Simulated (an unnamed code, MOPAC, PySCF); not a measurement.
Quantity: isomer energy relative to the lowest isomer of its set, in kcal/mol, for 18 gas-phase cases. Each level is set beside frozen-core CCSD(T)/cc-pVTZ (unnamed code) at the same geometry; that level has limits of its own, so these are differences and not errors against nature. The cases were drawn at random from main-group species without core potentials whose T1 diagnostic is under 0.02 (0.04 for open shells) and whose DFT solution showed no instability where it was tested. HF, MP2 and DFT values come from PySCF or the unnamed code, semi-empirical ones (differences of heats of formation) from MOPAC.

```
case                                                                                                                              reference level  PBE-D3(BJ)/def2-TZVP
--------------------------------------------------------------------------------------------------------------------------------  ---------------  --------------------
`BCBN` against `BNBC` (B–N–B–C torsion 180°)                                                                                                 22.4                  20.6
`C1=CN=C[CH+]C1` against `c1cc[nH+]cc1`                                                                                                      68.3                  62.8
`N#C/N=C/O` against `N#CNC=O`                                                                                                                3.52                  2.82
`[H]/N=[SiH]/[SiH]=C` (C–Si–Si–N torsion 180°) against `C1=N[SiH2][SiH2]1`                                                                   22.5                  19.4
`[H]/N=C/O/C=N/[H]` (N–C–O–C torsion -32°, C–O–C–N torsion -32°) against `[H]/N=C/NC=O` (N–C–N–C torsion 0°, C–N–C–O torsion 0°)             16.1                  19.2
`[SiH2]=C1[SiH2][SiH2]1` against `C1=[SiH][SiH2][SiH2]1`                                                                                     25.7                  25.0
`C=[Si]1[SiH2][SiH2]1` against `C1=[SiH][SiH2][SiH2]1`                                                                                       25.1                  21.7
`CBBN` (C–B–B–N torsion 93°) against `BNBC` (B–N–B–C torsion 180°)                                                                           31.9                  28.4
`C1=CC[N+]C=C1` against `c1cc[nH+]cc1`                                                                                                       61.5                  57.7
`C[C@@H](O)[SiH3]` (Si–C–O–H torsion 178°) against `C[SiH](C)O` (C–Si–O–H torsion 68°)                                                       57.2                  55.4
`[H]/N=C/OC#N` against `N#CNC=O`                                                                                                             21.0                  23.0
`CBC#N` against `C=CB=N`                                                                                                                     2.88                  6.70
`BN=C=C` against `C=CB=N`                                                                                                                    18.5                  11.4
`CC1CC1` against `C=C(C)C`                                                                                                                   9.13                  7.36
`C#COC=O` against `O=c1cc1O` (C–C–O–H torsion 0°)                                                                                            0.75                  8.52
`C[SiH]1[SiH]=[SiH]1` against `C1=[SiH][SiH2][SiH2]1`                                                                                        11.5                  8.10
`OCC[SiH3]` (H–O–C–C torsion -62°, O–C–C–Si torsion -49°) against `C[SiH](C)O` (C–Si–O–H torsion 68°)                                        53.9                  52.7
`[c]1ccc[nH]1` against `C1=C[N]C=C1`                                                                                                         24.5                  21.8
```

Task: How far do PBE and the other levels lie from the reference level over this set, and where does PBE do worst and best?

Result: 
```
level                       cases  mean signed difference  mean absolute difference  largest
--------------------------  -----  ----------------------  ------------------------  -------
B3LYP-D3(BJ)/def2-TZVP          4                   -1.34                      2.29    -3.07
CAM-B3LYP-D3(BJ)/def2-TZVP      4                   -0.48                      1.72    -3.65
PBE-D3(BJ)/def2-TZVP           18                   -1.33                      3.18    +7.77
TPSSh-D3(BJ)/def2-TZVP          4                   -3.07                      3.08    -9.34
ωB97X-D3(BJ)/def2-TZVP          5                   +0.46                      1.29    +2.02
frozen-core MP2/cc-pVTZ        18                   +0.96                      1.65    +4.23
B3LYP/3-21G                    12                   +0.62                      5.43    -10.7
B3LYP/6-311+G**                12                   -0.28                      2.12    -4.29
B3LYP/6-31G*                   12                   -0.30                      3.46    -10.7
BP86/6-31G*                    12                   -1.01                      3.54    -12.3
M06-2X/6-31G*                  12                   +0.56                      2.72    -8.65
PBE/6-31G*                     12                   -0.78                      3.62    -12.3
SVWN5/6-31G*                   12                   +0.47                      4.14    -12.7
frozen-core MP2/6-31G*         11                   +1.03                      2.72    -5.69
HF/3-21G                       11                   +3.17                      6.66    -18.1
HF/6-31G*                      11                   +1.24                      5.25    +16.4
HF/STO-3G                      11                   +2.95                      13.4    +60.1
HF/cc-pVTZ                     18                   +1.45                      2.91    +12.5
AM1                            12                   -0.35                      8.34    +20.8
PM3                            12                   +1.21                      12.2    -21.9
PM6                            12                   +0.96                      7.53    +15.4
PM7                            12                   +1.06                      8.89    +25.9
```
PBE-D3(BJ)/def2-TZVP lies farthest off for `C#COC=O` against `O=c1cc1O` (C–C–O–H torsion 0°) (+7.77 kcal/mol); `BN=C=C` against `C=CB=N` (-7.12 kcal/mol); `C1=CN=C[CH+]C1` against `c1cc[nH+]cc1` (-5.49 kcal/mol). It lies closest for `N#C/N=C/O` against `N#CNC=O` (-0.70 kcal/mol); `[SiH2]=C1[SiH2][SiH2]1` against `C1=[SiH][SiH2][SiH2]1` (-0.79 kcal/mol); `OCC[SiH3]` (H–O–C–C torsion -62°, O–C–C–Si torsion -49°) against `C[SiH](C)O` (C–Si–O–H torsion 68°) (-1.23 kcal/mol).
